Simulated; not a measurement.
Atom: oxygen atom, O (charge 0, triplet).

Basis-set convergence of Hartree-Fock and MP2 correlation energies (hartree) with the program. Correlated levels leave the core frozen unless marked. Open shells are spin-unrestricted. Spin-orbit coupling is left out. No relativistic terms.

| basis | functions | E(HF) | E(corr, MP2) |
|---|---|---|---|
| aug-cc-pVDZ | 23 | -74.79660 | -0.11037 |
| aug-cc-pVTZ | 46 | -74.81298 | -0.14631 |
| aug-cc-pVQZ | 80 | -74.81763 | -0.15908 |

Extrapolating the two largest sets (X = 3 and 4) as X^-3: E(corr) = (64·(-0.15908) - 27·(-0.14631))/37 = -0.1684 Eh, an estimate of the basis-set limit. The largest set recovers 94.5 % of it, the smallest 65.5 %.
